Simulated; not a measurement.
Two structures, one formula

The two ends of one reaction step of CH4FNO, singlet (PBE0-D4/def2-TZVP).

A:

```
8
angstrom
H -1.1620 -0.6974 0.4316
O -0.4899 -1.3130 0.0605
C 0.5525 -0.6068 -0.3171
H 1.3415 -1.2287 -0.7408
N 0.6101 0.6561 -0.1921
H -0.7121 1.1317 0.4504
F -1.6136 0.9972 0.8338
H 1.4736 1.0610 -0.5264
```

B:

H1  (-1.517, -0.313, 0.635)
O2  (-0.457, -1.308, 0.046)
C3  (0.523, -0.668, -0.311)
H4  (1.394, -1.172, -0.757)
N5  (0.646, 0.656, -0.208)
H6  (-0.116, 1.188, 0.193)
F7  (-1.952, 0.497, 0.924)
H8  (1.478, 1.121, -0.521)
(Å)

Computed with an electronic-structure code (basis: def2-TZVPP); correlated methods freeze the cores. B3LYP uses VWN-RPA correlation.

Question: Which structure is lower at CCSD(T), and by how much? (Judge from chemistry; the value comes from the calculation.)

Answer: The calculation gives: B, by 0.415 eV (electronic energy, against the other). By their contacts, A is a complex of CH₃NO ([NH][CH][OH]) + HF and B is a complex of CH₃NO ([NH2][CH][O]) + HF.

All methods give the same order:

```
      method  E(B) − E(A) (eV)
       SPW92            -0.343
      PBE-D4            -0.425
     BLYP-D4            -0.454
   r2SCAN-D4            -0.446
      B97M-V            -0.474
     PBE0-D4            -0.446
    B3LYP-D4            -0.468
  r2SCAN0-D4            -0.456
    BHLYP-D4            -0.494
CAM-B3LYP-D4            -0.460
     wB97X-V            -0.462
     wB97M-V            -0.439
      B2PLYP            -0.468
    PBE-QIDH            -0.455
  RPA on PBE            -0.415
          HF            -0.578
         MP2            -0.441
        CCSD            -0.435
     CCSD(T)            -0.415
```

No T1 diagnostic of these runs exceeds 0.015.

Labels in which every atom is bracketed show which atoms are joined, not bond orders.

For scale, one of the runs: CCSD(T)/def2-TZVPP, 180 basis functions, launched by `dft run in.yaml --threads 2 --pin off --events-out ev --progress --plain --max-ram 4352MiB`. Hardware: 2 CPU threads of an Intel Xeon 6975P-C, shared host. Wall time 17 s; peak host memory 2 GiB.
